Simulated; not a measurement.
The gradient vanishes at this geometry of [ammonia]+.

```xyz
4

N      0.0000     0.0000     0.0000
H     -0.6295    -0.8094    -0.0194
H     -0.3862     0.9501    -0.0019
H      1.0157    -0.1407     0.0213
```
Charge +1, spin multiplicity 2.

### Question
Is this stationary point a minimum or a saddle point for frozen-core CCSD(T)/def2-TZVP, unrestricted? Give the evidence from the Hessian.

### Answer
Minimum. Vibrational wavenumbers (cm⁻¹): 862, 1547, 1547, 3340, 3521, 3521. No other multiplicity that converged ends lower. At this point <S²> of the reference = 0.76.
